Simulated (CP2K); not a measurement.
**AlH5O (SMILES [OH2+][AlH3-]): BLYP/DZVP-MOLOPT-SR-GTH (core potential, ngrids 5)**

Wanted: energy and gradient of AlH5O. 

The calculation is run with CP2K 2026.2.

4 further runs of the same task are left out: 1 that didn't finish, 3 set aside as unsound or not needed.

## (1) The structure to begin with

The species is AlH5O (7 atoms), meant as a singlet with charge 0. As SMILES, `[OH2+][AlH3-]`. The shape comes from GFN2-xTB, which is rough for such elements, and wasn't checked as a minimum.

Bond lengths: O1–Al2 1.890 Å, O1–H3 0.964 Å, O1–H4 0.965 Å, Al2–H5 1.573 Å, Al2–H6 1.575 Å, Al2–H7 1.570 Å. Angles: O1–Al2–H5 95.5°, O1–Al2–H6 95.0°, O1–Al2–H7 100.9°, Al2–O1–H3 123.9°, Al2–O1–H4 124.0°, H5–Al2–H6 120.1°, H5–Al2–H7 117.6°, H6–Al2–H7 117.8°, H3–O1–H4 111.4°.

## (2) Energy and forces at BLYP/DZVP-MOLOPT-SR-GTH (core potential, ngrids 5)

Contents of run.inp:

```
&FORCE_EVAL
  METHOD Quickstep
  &DFT
    BASIS_SET_FILE_NAME BASIS_MOLOPT
    POTENTIAL_FILE_NAME GTH_POTENTIALS
    CHARGE 0
    MULTIPLICITY 1
    # Quickstep
    &QS
      METHOD GAPW_XC
      EPS_DEFAULT 1.0E-10
    &END QS
    # real-space grids
    &MGRID
      CUTOFF 280
      REL_CUTOFF 60
      NGRIDS 5
    &END MGRID
    &POISSON
      PERIODIC NONE
      POISSON_SOLVER WAVELET
    &END POISSON
    &SCF
      SCF_GUESS ATOMIC
      EPS_SCF 5.0E-07
      MAX_SCF 30
      &OT ON
        MINIMIZER DIIS
        PRECONDITIONER FULL_ALL
      &END OT
      &OUTER_SCF
        EPS_SCF 5.0E-07
        MAX_SCF 10
      &END OUTER_SCF
    &END SCF
    # functional
    &XC
      &XC_FUNCTIONAL
        &GGA_X_B88
        &END GGA_X_B88
        &GGA_C_LYP
        &END GGA_C_LYP
      &END XC_FUNCTIONAL
    &END XC
    # extra output
    &PRINT
      &MOMENTS
        PERIODIC F
        REFERENCE COM
        MAX_MOMENT 1
      &END MOMENTS
      &MO_CUBES
        NLUMO 3
        NHOMO -1
        WRITE_CUBE F
      &END MO_CUBES
      &HIRSHFELD OFF
      &END HIRSHFELD
    &END PRINT
  &END DFT
  &SUBSYS
    &CELL
      ABC [angstrom] 9.9 9.9 9.9
      PERIODIC NONE
    &END CELL
    &COORD
      UNIT bohr
      O     -0.3307021    -1.8782744     0.0653278
      Al     0.2409779     1.6424366    -0.1069396
      H     -1.4458295    -2.6694838     1.2698204
      H      0.6421289    -3.1160639    -0.8533247
      H      0.9589604     1.6738627    -2.9910018
      H     -2.5059469     2.3941696     0.7549078
      H      2.4403923     1.9533343     1.8612102
    &END COORD
    &TOPOLOGY
      &CENTER_COORDINATES
      &END CENTER_COORDINATES
    &END TOPOLOGY
    &KIND O
      BASIS_SET DZVP-MOLOPT-SR-GTH-q6
      POTENTIAL GTH-PADE-q6
    &END KIND
    &KIND Al
      BASIS_SET DZVP-MOLOPT-SR-GTH-q3
      POTENTIAL GTH-PADE-q3
    &END KIND
    &KIND H
      BASIS_SET DZVP-MOLOPT-SR-GTH-q1
      POTENTIAL GTH-PADE-q1
    &END KIND
  &END SUBSYS
  # extra output
  &PRINT
    &FORCES ON
    &END FORCES
  &END PRINT
&END FORCE_EVAL

&GLOBAL
  PROJECT_NAME run
  RUN_TYPE ENERGY_FORCE
  PRINT_LEVEL MEDIUM
&END GLOBAL
```

Started as:

```bash
OMP_NUM_THREADS=1 cp2k.psmp -i run.inp > run.out 2>&1
```

Log:

```text
CP2K| version string:                                       CP2K version 2026.2
 CP2K| Input file name                                                   run.inp

 GLOBAL| Basis set file name                                        BASIS_MOLOPT
 GLOBAL| Potential file name                                      GTH_POTENTIALS
 GLOBAL| Coordinate file name                                      __STD_INPUT__
 GLOBAL| Method name                                                        CP2K
 GLOBAL| Project name                                                        run
 GLOBAL| Run type                                                   ENERGY_FORCE
 GLOBAL| FFT library                                                       FFTW3
 GLOBAL| Diagonalization library                                       ScaLAPACK
 GLOBAL| Global print level                                               MEDIUM
 GLOBAL| Total number of message passing processes                             1
 GLOBAL| Number of threads for this process                                    1
 GLOBAL| CPU model name                          Intel(R) Xeon(R) Platinum 8488C

 CELL| Volume [angstrom^3]:                                           970.299000
 CELL| Vector a [angstrom]:       9.900     0.000     0.000   |a| =     9.900000
 CELL| Vector b [angstrom]:       0.000     9.900     0.000   |b| =     9.900000
 CELL| Vector c [angstrom]:       0.000     0.000     9.900   |c| =     9.900000
 CELL| Angle (b,c), alpha [degree]:                                    90.000000
 CELL| Angle (a,c), beta  [degree]:                                    90.000000
 CELL| Angle (a,b), gamma [degree]:                                    90.000000
 CELL| Numerically orthorhombic:                                             YES
 CELL| Periodicity                                                          NONE

 GENERATE|  Preliminary Number of Bonds generated:                             0
 GENERATE|  Achieved consistency in connectivity generation.

 DFT| Spin restricted Kohn-Sham (RKS) calculation                            RKS
 DFT| Multiplicity                                                             1
 DFT| Number of spin states                                                    1
 DFT| Charge                                                                   0
 DFT| Self-interaction correction (SIC)                                       NO
 DFT| Cutoffs: density                                              1.000000E-10
 DFT|          gradient                                             1.000000E-10
 DFT|          tau                                                  1.000000E-10
 DFT|          cutoff_smoothing_range                               0.000000E+00
 DFT| XC density smoothing                                                  NONE
 DFT| XC derivatives                                                          PW

 FUNCTIONAL| GGA_X_B88:
 FUNCTIONAL| {scale=1.000, spin-unpolarized}
 FUNCTIONAL| GGA_C_LYP:
 FUNCTIONAL| {scale=1.000, spin-unpolarized}

 QS| Method:                                                             GAPW_XC
 QS| Density plane wave grid type                        NON-SPHERICAL FULLSPACE
 QS| Number of grid levels:                                                    5
 QS| Density cutoff [a.u.]:                                                140.0
 QS| Multi grid cutoff [a.u.]: 1) grid level                               140.0
 QS|                           2) grid level                                46.7
 QS|                           3) grid level                                15.6
 QS|                           4) grid level                                 5.2
 QS|                           5) grid level                                 1.7
 QS| Grid level progression factor:                                          3.0
 QS| Relative density cutoff [a.u.]:                                        30.0
 QS| Interaction thresholds: eps_pgf_orb:                                1.0E-05
 QS|                         eps_filter_matrix:                          0.0E+00
 QS|                         eps_core_charge:                            1.0E-12
 QS|                         eps_rho_gspace:                             1.0E-10
 QS|                         eps_rho_rspace:                             1.0E-10
 QS|                         eps_gvg_rspace:                             1.0E-05
 QS|                         eps_ppl:                                    1.0E-02
 QS|                         eps_ppnl:                                   1.0E-07
 QS| GAPW_XC|      One center basis from orbital basis primitives
 QS| GAPW_XC|                eps_fit:                                    1.0E-04
 QS| GAPW_XC|                eps_iso:                                    1.0E-12
 QS| GAPW_XC|                eps_svd:                                    1.0E-08
 QS| GAPW_XC|atom-r-grid: quadrature:                 GC_LOG
 QS| GAPW_XC|   atom-s-grid:  max l :                                          4

 ATOMIC KIND INFORMATION

  1. Atomic kind: O                                     Number of atoms:       1

     Orbital Basis Set                                     DZVP-MOLOPT-SR-GTH-q6

       Number of orbital shell sets:                                           1
       Number of orbital shells:                                               5
[... 173 lines left out ...]
  Step     Update method      Time    Convergence         Total energy    Change
[... 16 lines left out ...]
  Core Hamiltonian energy:                                     15.75504758938123
  Hartree energy:                                              22.95883660084148
  Exchange-correlation energy:                                 -5.90981736768376
[... 1 line left out ...]
  GAPW_XC| Exc from hard and soft atomic rho1:                 -0.16501788572509

  Total energy:                                               -21.06715924847738

  outer SCF iter =    1 RMS gradient =   0.13E-05 energy =        -21.0671592485

  ----------------------------------- OT ---------------------------------------
  Minimizer      : DIIS                : direct inversion
                                         in the iterative subspace
                                         using   7 DIIS vectors
                                         safer DIIS on
  Preconditioner : FULL_ALL            : diagonalization, state selective
  Precond_solver : DEFAULT
  stepsize       :    0.15000000                  energy_gap     :    0.08000000
  eps_taylor     :   0.10000E-15                  max_taylor     :             4
  ----------------------------------- OT ---------------------------------------

  Step     Update method      Time    Convergence         Total energy    Change
  ------------------------------------------------------------------------------
     1 OT DIIS     0.15E+00    1.8     0.00000077       -21.0671592485 -1.75E-11
     2 OT DIIS     0.15E+00    0.9     0.00000030       -21.0671592485 -2.20E-11

  *** SCF run converged in     2 steps ***

  Electronic density on regular grids:        -14.0000002100       -0.0000002100
  Core density on regular grids:               13.9999999987       -0.0000000013
  Total charge density on r-space grids:       -0.0000002113
  Total charge density g-space grids:          -0.0000002113

  Overlap energy of the core charge distribution:               0.00000007270932
  Self energy of the core charge distribution:                -53.70620825800057
  Core Hamiltonian energy:                                     15.75505358764500
  Hartree energy:                                              22.95883149113108
  Exchange-correlation energy:                                 -5.90981811520906

  GAPW_XC| Exc from hard and soft atomic rho1:                 -0.16501802679258

  Total energy:                                               -21.06715924851683

  outer SCF iter =    2 RMS gradient =   0.30E-06 energy =        -21.0671592485
  outer SCF loop converged in   2 iterations or   32 steps

 !-----------------------------------------------------------------------------!
                     Mulliken Population Analysis

 #  Atom  Element  Kind  Atomic population                           Net charge
       1     O        1          6.150048                             -0.150048
       2     Al       2          3.377206                             -0.377206
       3     H        3          0.817394                              0.182606
       4     H        3          0.817363                              0.182637
       5     H        3          0.946027                              0.053973
       6     H        3          0.946123                              0.053877
       7     H        3          0.945838                              0.054162
 # Total charge                             14.000000                  0.000000

 !-----------------------------------------------------------------------------!

 ELECTRIC/MAGNETIC MOMENTS
  Reference Point [Bohr]              9.41402119     10.01708446      9.88159278
  Charges
    Electronic=    -14.00000000    Core=    14.00000000    Total=     0.00000000
  Dipoles are based on the traditional operator.
  Dipole moment [Debye]
    X= -0.6432200E+00 Y= -0.4931411E+01 Z=  0.3924703E+00  Total=      4.9886448

  Eigenvalues of the occupied subspace spin            1
 ---------------------------------------------
      -1.01935789     -0.58666418     -0.49370750     -0.37000294
      -0.30485039     -0.22415630     -0.21515818
 Fermi Energy [eV] :   -5.854752

  Using OT eigensolver for additional unoccupied orbitals spin            1
  Lowest Eigenvalues of the unoccupied subspace spin            1
 -----------------------------------------------------
 OT| Eigensolver reached convergence in 117 iterations
      -0.02329593      0.07547601      0.07765972

 HOMO - LUMO gap [eV] :    5.220837

 ENERGY| Total FORCE_EVAL ( QS ) energy [hartree]            -21.067159248520877

 FORCES| Atomic forces [hartree/bohr]
 FORCES|   Atom     x               y               z               |f|
 FORCES|      1 -3.18405280E-03 -1.68649118E-02 -9.24604570E-05   1.71630997E-02
 FORCES|      2  2.40094925E-03  1.62312991E-02 -5.15099307E-04   1.64159969E-02
 FORCES|      3 -1.64085674E-03 -3.02953495E-03  2.38906818E-03   4.19262920E-03
[... 4 lines of this table left out ...]
 FORCES| Sum     5.04963725E-04 -6.40278350E-04  5.75373416E-04
 FORCES| Total atomic force                                       9.97997644E-04

 MEMORY| Estimated peak process memory [MiB]                                 559

 -------------------------------------------------------------------------------
 ----                             MULTIGRID INFO                            ----
 -------------------------------------------------------------------------------
 count for grid        1:          11180          cutoff [a.u.]          140.00
 count for grid        2:           5575          cutoff [a.u.]           46.67
 count for grid        3:           2127          cutoff [a.u.]           15.56
 count for grid        4:            427          cutoff [a.u.]            5.19
 count for grid        5:              0          cutoff [a.u.]            1.73
 total gridlevel count  :          19309

 -------------------------------------------------------------------------------
 -                                                                             -
 -                                T I M I N G                                  -
 -                                                                             -
 -------------------------------------------------------------------------------
 SUBROUTINE                       CALLS  ASD         SELF TIME        TOTAL TIME
                                MAXIMUM       AVERAGE  MAXIMUM  AVERAGE  MAXIMUM
 CP2K                                 1  1.0    0.048    0.048   30.312   30.312
 qs_forces                            1  2.0    0.000    0.000   30.041   30.041
 qs_energies                          1  3.0    0.000    0.000   29.279   29.279
 scf_env_do_scf                       1  4.0    0.000    0.000   28.604   28.604
 scf_env_do_scf_inner_loop           32  5.0    0.002    0.002   26.834   26.834
 rebuild_ks_matrix                   33  6.9    0.000    0.000   24.196   24.196
 qs_ks_build_kohn_sham_matrix        33  7.9    0.005    0.005   24.196   24.196
 qs_ks_update_qs_env                 34  6.0    0.000    0.000   23.441   23.441
 qs_vxc_create                       33  8.9    0.001    0.001   13.318   13.318
 xc_vxc_pw_create                    33  9.9    0.202    0.202   13.317   13.317
 fft_wrap_pw1pw2                   1057 10.8    0.014    0.014   12.700   12.700
 fft_wrap_pw1pw2_140                529 12.1    0.335    0.335   12.043   12.043
 xc_rho_set_and_dset_create          33 10.9    0.179    0.179    9.039    9.039
 fft3d_s                           1058 12.8    6.738    6.738    6.752    6.752
 xc_functional_eval                 858 11.0    0.002    0.002    6.205    6.205
 -------------------------------------------------------------------------------

 -------------------------------------------------------------------------------
```

It took 31 s on 1 thread of Intel Xeon Platinum 8488C (Sapphire Rapids), shared host; peak memory 0.54 GiB.

## (3) Outcome

Level: BLYP/DZVP-MOLOPT-SR-GTH (core potential, ngrids 5).

| quantity | value |
| --- | --- |
| total energy | -21.06716 Eh |
| dipole moment | 4.99 D |
| HOMO energy | -5.85 eV |
| LUMO energy | -0.63 eV |
| HOMO–LUMO gap | 5.22 eV |
| largest force on an atom | 0.883 eV/Å |

In words: The largest force is 0.88 eV/Å: the shape isn't a stationary point for this species at this level.
